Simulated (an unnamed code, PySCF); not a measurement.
## How the cohesive energy of zinc-blende AlN (metastable phase) moves with the method

No measured value is used here.

| level (code) | value (eV/atom) | cell (Å³/atom) |
|---|---|---|
| LDA (unnamed code) | 6.60 | 10.24 |
| PBE (PySCF) | 5.73 ± 0.04 | 10.69 |
| PBEsol-D3(BJ) (unnamed code) | 6.30 | 10.31 |
| r²SCAN (unnamed code) | 5.80 | 10.43 |
| MP2 (PySCF) | 6.20 ± 0.2 | 10.56 |

Free atoms are spin-polarised, in the lowest state found; at levels without +SOC their spin–orbit coupling is left out.  A ± on a computed value is a rough bar: the spread of its extrapolation, a floor set from checks against published values, or a statistical error. Each level is taken at its own relaxed cell. Cutoffs differ between the levels. The unnamed code's density-functional and Hartree–Fock values are scalar-relativistic unless marked +SOC, with PAW data made under PBE.

The unnamed code is a quantum-chemistry and plane-wave program.
